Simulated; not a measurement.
in.yaml

```yaml
crystal:
  periodic: [false, false, false]
  atoms:
    - {symbol: Au, position_ang: [0.000000, 0.000000, 0.000000]}
    - {symbol: Ge, position_ang: [0.000000, 0.000000, 2.295000]}
basis:
  gaussian: {orbitals: def2-mTZVP, point_charges: [{charge: 1.00, position_ang: [3.558, 0.102, -0.507]}]}
total_charge: 1
magnetization: {spin_polarized: false, initial_magnetization: 2}
correlation: {method: fic_mrcisd_q, electrons: outside_noble_gas}
accuracy: high
output: {forces: true}
```

```sh
$ dft run in.yaml --threads 1 --pin off --events-out ev --progress --plain --max-ram 2393MiB
```

(1) One thing in this input was set wrong on purpose, beside settings that are merely unusual. What is the gravest fault, and what does the program do?

## Answers

(1) Method needs an active space. How the run ends: refused.
```
Error: this correlation method needs an active space: name one as the reference
```

The CCSD(T)/def2-mTZVP run behind this (2 atoms in its input) lasted 0.1 s of wall time on one thread of Intel Xeon at 2.5 GHz. The host was shared, so the time is rough. The program was a development build.
